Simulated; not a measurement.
System: GaS (P6₃/mmc, No. 194). Method: dielectric-dependent PBEsol hybrid (PAW).

Numerical settings: plane-wave cutoff 460 eV, 9×9×2 k mesh (along the axes of the cell as run), Fermi–Dirac smearing 0.01 eV, exact-exchange fraction 0.161 as found, scalar-relativistic PAW data made under PBE.

Cell (relaxed with PBEsol):

```xyz
8
Lattice="3.5686 0.0000 0.0000 -1.7843 3.0905 0.0000 0.0000 0.0000 16.0289" Properties=species:S:1:pos:R:3 pbc="T T T"
Ga     0.0000     2.0603     5.2258
Ga     1.7843     1.0302    10.8031
Ga     1.7843     1.0302    13.2402
Ga     0.0000     2.0603     2.7887
S      0.0000     2.0603    14.3269
S      1.7843     1.0302     1.7019
S      1.7843     1.0302     6.3125
S      0.0000     2.0603     9.7164
```

### Question
Estimate the band gap and smallest direct gap on the k points sampled that the calculation returns.

### Answer

- band gap: 2.65 eV (indirect)
- smallest direct gap on the k points sampled: 2.96 eV

Note: the cell comes from a level without a dispersion term, which matters for the spacing of layers, chains or molecules; cell and atoms aren't relaxed at this level (pressure -0.7 GPa); the cell has widely spaced layers and the level no dispersion term, so their spacing and the moduli can rest on weak binding.

Spin–orbit coupling is not included.

The result took very roughly 12 core-minutes.
